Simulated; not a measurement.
A run for the program: R-CCSD(T)/aug-cc-pV(D+d)Z on SiH4 (SMILES [SiH4]) with ghost functions, monomers drawn apart or pushed together. Files ending in .json are basis or fitting sets from the Basis Set Exchange.

Input:
```yaml
crystal:
  periodic: [false, false, false]
  atoms:
    - {symbol: Si, position_ang: [-0.10544162, -0.08185847, -0.04922834]}
    - {symbol: H, position_ang: [-0.04043866, -0.04940526, -1.52810870]}
    - {symbol: H, position_ang: [-1.26519590, -0.89563889, 0.37703459]}
    - {symbol: H, position_ang: [-0.25126792, 1.29784906, 0.46637914]}
    - {symbol: H, position_ang: [1.14056267, -0.67662684, 0.48414118]}
basis:
  gaussian:
    orbitals: aug-cc-pV_D+d_Z.json
    ghost_atoms:
      - {symbol: C, position_ang: [0.74758298, 0.53209863, 4.59574559]}
      - {symbol: O, position_ang: [-0.03044852, 0.00312008, 3.97882192]}
magnetization: {spin_polarized: false}
correlation: {method: ccsd_t, electrons: outside_noble_gas}
scf: {lower_state_search: off}
```

Program output:

```
Functional definition: HF
[...]
these checks for a lower state are left out or cut short: stability, starts, cluster_reference, orbital_swaps, neighbouring_geometries, increment
integrals: 0.16 GiB planned
937 factors; integrals over basis functions are off by at most 9.0e-4 eV
mean field: 0.20 GiB planned
mean field evaluation 1: about -7924.6893 eV, gradient 9.7e0 eV
mean field evaluation 2: about -7924.6886 eV, gradient 9.7e0 eV
mean field evaluation 4: about -7925.3267 eV, gradient 3.2e-1 eV
mean field evaluation 8: about -7925.3274 eV, gradient 1.5e-5 eV
mean field -7925.32740235 eV, -291.2504100565 hartree, gradient 7.5e-7 eV, S^2 0.000000; 0 other end points of the search recorded, 0 dependent functions left out
5 core orbitals not correlated
reference -7925.32740235 eV, -291.2504100565 hartree; 4, 4 occupied and 105, 105 virtual orbitals, 937 factors
second order -3.30916585 eV of doubles, -0.00000000 eV of singles
coupled cluster: 0.48 GiB planned
cycle   1  -3.95020574 eV  change   -6.4e-1 eV  update   5.6e-2
cycle   2  -4.17500716 eV  change   -2.2e-1 eV  update   1.9e-2
cycle   3  -4.17894035 eV  change   -3.9e-3 eV  update   4.2e-3
cycle   4  -4.17781076 eV  change    1.1e-3 eV  update   1.4e-3
cycle   5  -4.17761410 eV  change    2.0e-4 eV  update   4.0e-4
cycle   6  -4.17757069 eV  change    4.3e-5 eV  update   8.4e-5
cycle   7  -4.17757460 eV  change   -3.9e-6 eV  update   2.4e-5
cycle   8  -4.17757962 eV  change   -5.0e-6 eV  update   6.6e-6
perturbative correction -0.07891152 eV, -0.0028999448 hartree
Total energy: -7929.58389349 eV, -291.4068332206 hartree
Checks for a lower state left out: stability, starts, cluster_reference, orbital_swaps, neighbouring_geometries, increment
```

The run converged.

Cost: very roughly 7 core-seconds.
